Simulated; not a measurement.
Input:

Input:
```yaml
crystal:
  periodic: [false, false, false]
  atoms:
    - {symbol: O, position_ang: [1.15064415, 0.27323898, 0.38198658]}
    - {symbol: C, position_ang: [0.02389777, 0.31049500, -0.18794480]}
    - {symbol: H, position_ang: [-0.18242979, 1.19605197, -0.85698703]}
    - {symbol: C, position_ang: [-1.03824297, -0.56806862, -0.13806164]}
    - {symbol: H, position_ang: [-0.99655321, -1.47240569, 0.46326975]}
    - {symbol: H, position_ang: [-1.94009899, -0.36411639, -0.70613676]}
basis:
  gaussian:
    orbitals: def2-TZVPD
hamiltonian:
  xc: {name: CAM-B3LYP}
total_charge: -1
output: {forces: true}
```

Problem. Predict the final energy.

Solution. -153.23035 Eh (CAM-B3LYP/def2-TZVPD). The basis has 141 functions.
